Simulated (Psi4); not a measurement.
Pair of molecules, SMILES O with SMILES FCl (the first has 3 atoms); geometry from B3LYP-D3(BJ)/def2-TZVP.
(charge 0, multiplicity 1):
```csv
atom,x (Å),y (Å),z (Å)
O,-0.3291,0.4642,0.0271
H,-0.7149,-0.3333,-0.3545
H,0.5468,0.5502,-0.3677
F,0.3884,-0.5025,3.9660
Cl,0.0851,-0.0926,2.3757
```

Calculation: SAPT0/jun-cc-pV(D+d)Z in Psi4.

Question: Which attractive term is largest, and how does the interaction split up?

Answer: electrostatics -623.6, exchange 762.1, induction -250.3, dispersion -104.2, total -216.1 meV; the largest attraction is electrostatics.
